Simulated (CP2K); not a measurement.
# C4H11N (butylamine): GFN1-xTB

Aim: the vertical ionisation energy of C4H11N (butylamine) at GFN1-xTB, from 2 runs. 

The results are computed with CP2K 2026.2.

3 further runs of the same task are left out: 3 set aside as unsound or not needed.

### 1 Starting point

The species is C4H11N (16 atoms), meant as a singlet with charge 0. SMILES: `CCCCN`. Geometry: relaxed at PBE0-D4/def2-TZVP. This is one conformer, not always the lowest.

Bond lengths: C1–C2 1.519 Å, C2–C3 1.524 Å, C3–C4 1.520 Å, C4–N5 1.455 Å, C1–H6 1.092 Å, C1–H7 1.095 Å, C1–H8 1.092 Å, C2–H9 1.093 Å, C2–H10 1.095 Å, C3–H11 1.097 Å, C3–H12 1.096 Å, C4–H13 1.094 Å, C4–H14 1.101 Å, N5–H15 1.012 Å, N5–H16 1.013 Å. Some angles: C1–C2–C3 113.7°, C2–C3–C4 114.7°, C3–C4–N5 111.1°, C1–C2–H9 109.3°, C1–C2–H10 109.4°, C3–C2–H9 109.0°, C3–C2–H10 108.5°, C2–C1–H6 111.5°, C2–C1–H7 111.3°, C2–C1–H8 111.1°.

### 2 The energy at GFN1-xTB

File qs.inp:

```
&GLOBAL
   PROJECT_NAME qs
   RUN_TYPE ENERGY
   PRINT_LEVEL MEDIUM
&END GLOBAL
&FORCE_EVAL
   METHOD QS
   &DFT
      ! Quickstep
      &QS
         METHOD XTB
         EPS_DEFAULT 1.0E-10
         &XTB
            GFN_TYPE TBLITE
            &TBLITE
               METHOD GFN1
            &END TBLITE
            CHECK_ATOMIC_CHARGES F
         &END XTB
      &END QS
      &POISSON
         PERIODIC NONE
         POISSON_SOLVER ANALYTIC
      &END POISSON
      &SCF
         SCF_GUESS ATOMIC
         EPS_SCF 1.0E-06
         MAX_SCF 150
         ADDED_MOS 2
         &DIAGONALIZATION
            ALGORITHM STANDARD
         &END DIAGONALIZATION
         &MIXING
            METHOD DIRECT_P_MIXING
            ALPHA 0.4
         &END MIXING
         &SMEAR ON
            METHOD FERMI_DIRAC
            ELECTRONIC_TEMPERATURE [K] 300
         &END SMEAR
      &END SCF
      &PRINT
         &MOMENTS
            PERIODIC F
            REFERENCE COM
            MAX_MOMENT 1
         &END MOMENTS
         &MO ON
            ENERGIES T
            OCCUPATION_NUMBERS T
            NDIGITS 6
            &EACH
               QS_SCF 0
            &END EACH
            ADD_LAST NUMERIC
         &END MO
         &HIRSHFELD OFF
         &END HIRSHFELD
      &END PRINT
   &END DFT
   ! atoms, cell and kinds
   &SUBSYS
      &CELL
         ABC 16.8 15.1 16
         PERIODIC NONE
      &END CELL
      &COORD
         C     -1.250500     0.067600     1.444100
         C     -0.876000     0.855300     0.200000
         C     -0.381200    -0.013100    -0.950000
         C      0.882300    -0.804400    -0.651300
         N      1.974000     0.078300    -0.267700
         H     -0.379200    -0.422200     1.884700
         H     -1.991200    -0.705900     1.217800
         H     -1.676900     0.720300     2.209400
         H     -0.101800     1.584200     0.454000
         H     -1.744800     1.425500    -0.145100
         H     -0.198700     0.621000    -1.826900
         H     -1.166700    -0.718700    -1.245200
         H      0.698100    -1.488300     0.183000
         H      1.111700    -1.436300    -1.523600
         H      2.799400    -0.453500    -0.024300
         H      2.228300     0.680500    -1.042000
      &END COORD
      &TOPOLOGY
         &CENTER_COORDINATES
         &END CENTER_COORDINATES
      &END TOPOLOGY
   &END SUBSYS
&END FORCE_EVAL
```

Launch:

```
$ OMP_NUM_THREADS=1 cp2k.psmp -i qs.inp -o qs.out
```

Log:

```text
CP2K| version string:                                       CP2K version 2026.2
 CP2K| Input file name                                                    qs.inp

 GLOBAL| Basis set file name                                           BASIS_SET
 GLOBAL| Potential file name                                           POTENTIAL
 GLOBAL| Coordinate file name                                      __STD_INPUT__
 GLOBAL| Method name                                                        CP2K
 GLOBAL| Project name                                                         qs
 GLOBAL| Run type                                                         ENERGY
 GLOBAL| FFT library                                                       FFTW3
 GLOBAL| Diagonalization library                                       ScaLAPACK
 GLOBAL| Global print level                                               MEDIUM
 GLOBAL| Total number of message passing processes                             1
 GLOBAL| Number of threads for this process                                    1
 GLOBAL| CPU model name                                                  UNKNOWN

 CELL| Volume [angstrom^3]:                                          4058.880000
 CELL| Vector a [angstrom]:      16.800     0.000     0.000   |a| =    16.800000
 CELL| Vector b [angstrom]:       0.000    15.100     0.000   |b| =    15.100000
 CELL| Vector c [angstrom]:       0.000     0.000    16.000   |c| =    16.000000
 CELL| Angle (b,c), alpha [degree]:                                    90.000000
 CELL| Angle (a,c), beta  [degree]:                                    90.000000
 CELL| Angle (a,b), gamma [degree]:                                    90.000000
 CELL| Numerically orthorhombic:                                             YES
 CELL| Periodicity                                                          NONE

 GENERATE|  Preliminary Number of Bonds generated:                             0
 GENERATE|  Achieved consistency in connectivity generation.

                  #####   #####        #     #   #     #       #
                 #     # #     #      #    ##### #     #   # #####  ####
                 #     # #           #       #   ###   #       #   #    #
                 #     #  #####     #        #   #  #  #   #   #   ######
                 #   # #       #   #         #   #   # #   #   #   #
                 #    #  #     #  #          #   #  #  # # #   #    #   #
                  #### #  #####  #           #   ###   ##  #   #     ###

                                   GFN1-xTB
                                 Version 0.0

 xTB| Parameter file                                             xTB1_parameters
 xTB| Basis expansion STO-NG                                                   6
 xTB| Basis expansion STO-NG for Hydrogen                                      4
 xTB| Repulsive pair potential accuracy                               0.1000E-09
 xTB| Repulsive enhancement factor                                      0.000000
 xTB| Halogen interaction potential                                            T
 xTB| Halogen interaction potential cutoff radius                         20.000
 xTB| Nonbonded interactions                                                   F
 xTB| vdW potential type:                                              DFTD3(BJ)
 xTB| D3 Dispersion: Parameter                                         dftd3.dat
 xTB| Huckel constants ks kp kd                        1.850     2.250     2.000
 xTB| Huckel constants ksp k2sh                                  2.080     2.850
 xTB| Mataga-Nishimoto exponent                                            2.000
 xTB| Repulsion potential exponent                                         1.500
 xTB| Coordination number scaling kcn(s) kcn(p) kc     0.006    -0.003    -0.005
 xTB| Electronegativity scaling                                           -0.007
 xTB| Halogen potential scaling kxr kx2                          1.300     0.440
 xTB| SCC mixer:                                                       AUTO
 xTB| tblite accuracy:                                                 1.000E+00
 xTB| tblite SCC mixer damping:                                            0.400
 xTB| tblite SCC mixer iterations:                                           250
 xTB| tblite SCC mixer memory:                                               250
 xTB| tblite SCC mixer solver:                                         GVD
 xTB| tblite SCC mixer omega0:                                         1.000E-02
 xTB| tblite SCC mixer min weight:                                     1.000E+00
 xTB| tblite SCC mixer max weight:                                     1.000E+05
 xTB| tblite SCC mixer weight factor:                                  1.000E-02

 ATOMIC KIND INFORMATION

  1. Atomic kind: C                                     Number of atoms:       4

     Orbital Basis Set                                                 C _STO-6G

       Number of orbital shell sets:                                           2
       Number of orbital shells:                                               2
       Number of primitive Cartesian functions:                               12
       Number of Cartesian basis functions:                                    4
       Number of spherical basis functions:                                    4
       Norm type:                                                              3

     AE Potential information for                                         Carbon
       Gaussian exponent of the core charge distribution:               3.373250
       Electronic configuration (s p d ...):                       2   2   0   0

  2. Atomic kind: N                                     Number of atoms:       1

     Orbital Basis Set                                                 N _STO-6G

       Number of orbital shell sets:                                           2
       Number of orbital shells:                                               2
       Number of primitive Cartesian functions:                               12
       Number of Cartesian basis functions:                                    4
       Number of spherical basis functions:                                    4
       Norm type:                                                              3

     AE Potential information for                                       Nitrogen
       Gaussian exponent of the core charge distribution:               3.555556
       Electronic configuration (s p d ...):                       2   3   0   0

  3. Atomic kind: H                                     Number of atoms:      11

     Orbital Basis Set                                                 H _STO-7G

       Number of orbital shell sets:                                           2
       Number of orbital shells:                                               2
       Number of primitive Cartesian functions:                               11
       Number of Cartesian basis functions:                                    2
       Number of spherical basis functions:                                    2
       Norm type:                                                              3

     AE Potential information for                                       Hydrogen
       Gaussian exponent of the core charge distribution:              12.500000
       Electronic configuration (s p d ...):                       1   0   0   0

 MOLECULE KIND INFORMATION

 All atoms are their own molecule, skipping detailed information

 TOTAL NUMBERS AND MAXIMUM NUMBERS

  Total number of            - Atomic kinds:                                   3
                             - Atoms:                                         16
                             - Shell sets:                                    32
                             - Shells:                                        32
                             - Primitive Cartesian functions:                181
                             - Cartesian basis functions:                     42
                             - Spherical basis functions:                     42

  Maximum angular momentum of the orbital basis functions:                     1

 MODULE QUICKSTEP: ATOMIC COORDINATES IN ANGSTROM

   Atom Kind Element         X             Y             Z       Z(eff)     Mass
      1    1 C     6      6.745400      7.569650      9.252850   4.0000  12.0107
      2    1 C     6      7.119900      8.357350      8.008750   4.0000  12.0107
      3    1 C     6      7.614700      7.488950      6.858750   4.0000  12.0107
      4    1 C     6      8.878200      6.697650      7.157450   4.0000  12.0107
      5    2 N     7      9.969900      7.580350      7.541050   5.0000  14.0067
      6    3 H     1      7.616700      7.079850      9.693450   1.0000   1.0079
[... 8 lines of this table left out ...]
     15    3 H     1     10.795300      7.048550      7.784450   1.0000   1.0079
     16    3 H     1     10.224200      8.182550      6.766750   1.0000   1.0079

 SCF PARAMETERS         Density guess:                                    ATOMIC
                        --------------------------------------------------------
                        max_scf:                                             150
                        max_scf_history:                                       0
                        max_diis:                                              4
                        --------------------------------------------------------
                        eps_scf:                                        1.00E-06
                        eps_scf_history:                                0.00E+00
                        eps_diis:                                       1.00E-01
                        eps_eigval:                                     1.00E-05
                        --------------------------------------------------------
                        level_shift [a.u.]:                             0.000000
                        added MOs                                        26    0
                        --------------------------------------------------------
                        Mixing method:                           DIRECT_P_MIXING
                        --------------------------------------------------------
                        Smear method:                                FERMI_DIRAC
                        Electronic temperature [K]:                        300.0
                        Electronic temperature [a.u.]:                  9.50E-04
                        Accuracy threshold:                             1.00E-10
                        --------------------------------------------------------
                        No outer SCF

 PW_GRID| Information for grid number                                          1
 PW_GRID| Cutoff [a.u.]                                                      1.0
 PW_GRID| spherical cutoff:                                                   NO
 PW_GRID|   Bounds   1             -7       7                Points:          15
 PW_GRID|   Bounds   2             -7       7                Points:          15
 PW_GRID|   Bounds   3             -7       7                Points:          15
 PW_GRID| Volume element (a.u.^3)   8.116         Volume (a.u.^3)     27390.6803
 PW_GRID| Grid span                                                    FULLSPACE

 POISSON| Solver                                                        ANALYTIC
 POISSON| Periodicity                                                       NONE

 Extrapolation method: initial_guess

 Number of electrons:                                                         32
 Number of occupied orbitals:                                                 16
 Number of molecular orbitals:                                                42

 Number of orbital functions:                                                 42
 Number of independent orbital functions:                                     42

 SCF WAVEFUNCTION OPTIMIZATION

  Step     Update method      Time    Convergence         Total energy    Change
  ------------------------------------------------------------------------------
     1 TBLite/Diag 0.40E+00    0.0     0.25411557       -17.5808709647 -1.76E+01
     2 TBLite/Diag 0.40E+00    0.0     0.09133682       -17.6035257716 -2.27E-02
     3 TBLite/Diag 0.40E+00    0.0     0.02181593       -17.6045096113 -9.84E-04
     4 TBLite/Diag 0.40E+00    0.0     0.00290119       -17.6045226765 -1.31E-05
     5 TBLite/Diag 0.40E+00    0.0     0.00042375       -17.6045231903 -5.14E-07
     6 TBLite/Diag 0.40E+00    0.0     0.00008864       -17.6045232012 -1.08E-08
     7 TBLite/Diag 0.40E+00    0.0     0.00001232       -17.6045232015 -3.38E-10
     8 TBLite/Diag 0.40E+00    0.0     0.00000104       -17.6045232015 -3.88E-12
     9 TBLite/Diag 0.40E+00    0.0     0.00000037       -17.6045232015 -2.88E-13

  *** SCF run converged in     9 steps ***

  Core Hamiltonian energy:                                    -17.84720830075110
  Repulsive potential energy:                                   0.22928523936034
  Electrostatic energy:                                         0.01867025159878
  Self-consistent dispersion energy:                            0.00000000000000
  Non-self consistent dispersion energy:                       -0.00527039173554
  Correction for halogen bonding:                               0.00000000000000
  Electronic entropic energy:                                  -0.00000000000000
  Fermi energy:                                                -0.15840228080998

  Total energy:                                               -17.60452320152753
  Total energy (extrapolated to T->0):                        -17.60452320152753

 MULLIKEN POPULATION ANALYSIS

  # Atom   Element   Kind        Atomic population                    Net charge
       1     C          1                 4.085233                     -0.085233
       2     C          1                 4.034490                     -0.034490
       3     C          1                 4.052419                     -0.052419
       4     C          1                 3.904642                      0.095358
       5     N          2                 5.493126                     -0.493126
       6     H          3                 0.970042                      0.029958
[... 8 lines of this table left out ...]
      15     H          3                 0.807790                      0.192210
      16     H          3                 0.810488                      0.189512
 # Total charge                          32.000000                     -0.000000

 TB_DIPOLE| Dipole type                                             non-periodic
 TB_DIPOLE| Ref. Point [Bohr]      15.30906422      14.23282989      14.67649139
 TB_DIPOLE| Moment [a.u.]           0.15189722      -0.14941234      -0.24284888
 TB_DIPOLE| Moment [Debye]          0.38608417      -0.37976825      -0.61726024
 TB_DIPOLE| Derivative [a.u.]       0.00000000       0.00000000       0.00000000

 MO| EIGENVALUES AND OCCUPATION NUMBERS
 MO|
 MO|  Index      Eigenvalue [a.u.]        Eigenvalue [eV]             Occupation
 MO|      1              -0.744488             -20.258538               2.000000
 MO|      2              -0.651460             -17.727119               2.000000
 MO|      3              -0.632738             -17.217688               2.000000
 MO|      4              -0.613873             -16.704320               2.000000
 MO|      5              -0.587740             -15.993220               2.000000
 MO|      6              -0.561908             -15.290297               2.000000
[... 34 lines of this table left out ...]
 MO|     41               0.468550              12.749894               0.000000
 MO|     42               0.550814              14.988414               0.000000
 MO| Sum:                                                              32.000000
 MO| E(Fermi):           -0.158402 a.u.         -4.310345 eV
 MO| Band gap:            0.272943 a.u.          7.427146 eV

 ENERGY| Total FORCE_EVAL ( QS ) energy [hartree]            -17.604523201527527

 MEMORY| Estimated peak process memory [MiB]                                 143

 -------------------------------------------------------------------------------
 ----                             MULTIGRID INFO                            ----
 -------------------------------------------------------------------------------
 total grid count     :          1260              cutoff [a.u.]            1.00

 -------------------------------------------------------------------------------
 -                                                                             -
 -                                T I M I N G                                  -
 -                                                                             -
 -------------------------------------------------------------------------------
 SUBROUTINE                       CALLS  ASD         SELF TIME        TOTAL TIME
                                MAXIMUM       AVERAGE  MAXIMUM  AVERAGE  MAXIMUM
 CP2K                                 1  1.0    0.002    0.002    0.023    0.023
 qs_energies                          1  2.0    0.000    0.000    0.016    0.016
 scf_env_do_scf                       1  3.0    0.000    0.000    0.013    0.013
 scf_env_do_scf_inner_loop            9  4.0    0.001    0.001    0.013    0.013
 qs_scf_new_mos                       9  5.0    0.000    0.000    0.010    0.010
 calculate_dm_sparse                 10  6.0    0.000    0.000    0.006    0.006
 cp_dbcsr_plus_fm_fm_t               10  7.0    0.000    0.000    0.006    0.006
 dbcsr_multiply_generic              10  8.0    0.000    0.000    0.004    0.004
 qs_init_subsys                       1  2.0    0.001    0.001    0.003    0.003
 copy_dbcsr_to_fm                    19  6.3    0.000    0.000    0.003    0.003
 eigensolver                         10  6.0    0.000    0.000    0.003    0.003
 dbcsr_complete_redistribute         39  8.2    0.002    0.002    0.002    0.002
 make_m2s                            20  9.0    0.000    0.000    0.002    0.002
 cp_fm_syevd                         10  7.0    0.002    0.002    0.002    0.002
 qs_diis_b_step                       8  6.0    0.000    0.000    0.002    0.002
 -------------------------------------------------------------------------------

 -------------------------------------------------------------------------------
```

Wall time 0.22 s (1 thread of Arm Neoverse V2, shared host).

(Continued in part 2 of 2.)
